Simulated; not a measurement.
## Energy of Hf in a hypothetical diamond structure (space group No. 227) less that of hcp Hf, by level of theory

No measured value is used here.

```csv
level (code),value (meV/atom)
PBE,2691
PBEsol,[?]
PBE-D3(BJ),2849
```

### Question
Some entries are withheld; supply them.

### Answer

- PBEsol, value (meV/atom): 2791

Density-functional levels without +SOC have no spin–orbit coupling. Each level is taken at its own relaxed cell. The program's density-functional and Hartree–Fock values are scalar-relativistic unless marked +SOC, with PAW data made under PBE.
